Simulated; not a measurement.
System: rock-salt CaTe. Method: r²SCAN+rVV10 (plane waves, PAW).

Run with plane-wave cutoff 560 eV, 10×10×10 k mesh, Fermi–Dirac smearing 0.01 eV, scalar-relativistic PAW data made under PBE.

Response to compression and expansion:

```csv
V (Å³/atom),P (GPa),direct gap at Γ (eV),smallest gap on the k mesh (eV)
30.028,2.93,3.330,1.691
30.667,1.85,3.358,1.759
31.306,0.88,3.382,1.821
31.944,0.00,3.402,1.880
32.583,-0.79,3.420,1.934
33.222,-1.51,3.436,1.985
33.861,-2.15,3.448,2.032
```

The fundamental gap (1.88 eV at the equilibrium volume, with added k points) lies elsewhere than Γ–Γ.

Spin–orbit coupling is not included; with these elements it can move the gap by several tenths of an eV or more.
